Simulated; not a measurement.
A run for the program: R-CAM-B3LYP/def2-TZVPPD on ClFH2O (a complex). Files ending in .json are basis or fitting sets from the Basis Set Exchange.

Input:
```yaml
crystal:
  periodic: [false, false, false]
  atoms:
    - {symbol: O, position_ang: [-0.32912048, 0.46415497, 0.02710747]}
    - {symbol: H, position_ang: [-0.71488718, -0.33334068, -0.35451210]}
    - {symbol: H, position_ang: [0.54676287, 0.55023295, -0.36768104]}
    - {symbol: F, position_ang: [0.38844905, -0.50245877, 3.96601233]}
    - {symbol: Cl, position_ang: [0.08508484, -0.09257964, 2.37571159]}
basis:
  gaussian:
    orbitals: def2-TZVPPD.json
hamiltonian:
  xc: {name: CAM-B3LYP}
scf: {lower_state_search: off}
```

The log:

```
WARN dft: RAYON_NUM_THREADS=2 ignored (pool sized by the plan → 2); use --threads N
Functional definition: CAM-B3LYP
these checks for a lower state are left out or cut short: stability, starts, cluster_reference, orbital_swaps, neighbouring_geometries, increment
integrals: 0.08 GiB planned
833 factors; their error is unknown
integrals: 0.11 GiB planned
223 factors; integrals over basis functions are off by at most 4.5e-5 eV
mean field: 0.67 GiB planned
mean field evaluation 1: about -17314.9399 eV, gradient 5.2e1 eV
mean field evaluation 2: about -17311.4181 eV, gradient 7.0e1 eV
mean field evaluation 4: about -17318.9789 eV, gradient 1.5e0 eV
mean field evaluation 8: about -17318.9831 eV, gradient 2.1e-2 eV
mean field evaluation 16: about -17319.0163 eV, gradient 1.1e-5 eV
mean field -17319.01631823 eV, -636.4621104439 hartree, gradient 4.9e-6 eV, S^2 0.000000; 0 other end points of the search recorded, 0 dependent functions left out
reference -17319.01645413 eV, -636.4621154384 hartree; 18, 18 occupied and 147, 147 virtual orbitals, 833 factors
Total energy: -17319.01645413 eV, -636.4621154384 hartree
Checks for a lower state left out: stability, starts, cluster_reference, orbital_swaps, neighbouring_geometries, increment
```

Self-consistency was reached.

Cost: about 1.8 core-seconds (a rough figure).
